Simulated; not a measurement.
We consider tetradymite Bi₂Te₃, described by r²SCAN+rVV10 (PAW).

Rigid layers of the crystal as relaxed at this level are moved apart or together:

| run | layer repeat (Å) | energy against free layers (meV/Å²) | gap on the mesh (eV) |
|---|---|---|---|
| 1 | 9.8633 | -12.10 | 0.378 |
| 2 | 10.013 | -15.49 | 0.416 |
| 3 | 10.163 | -17.52 | 0.487 |
| 4 | 10.363 | -18.73 | 0.610 |
| 5 | 10.663 | -18.45 | 0.814 |
| 6 | 11.163 | -15.34 | 1.066 |
| 7 | 12.163 | -8.33 | 1.174 |
| 8 | 14.163 | -2.47 | 1.235 |

The lowest energy of these points lies at a layer repeat of 10.36 Å.

Spin–orbit coupling is not included.
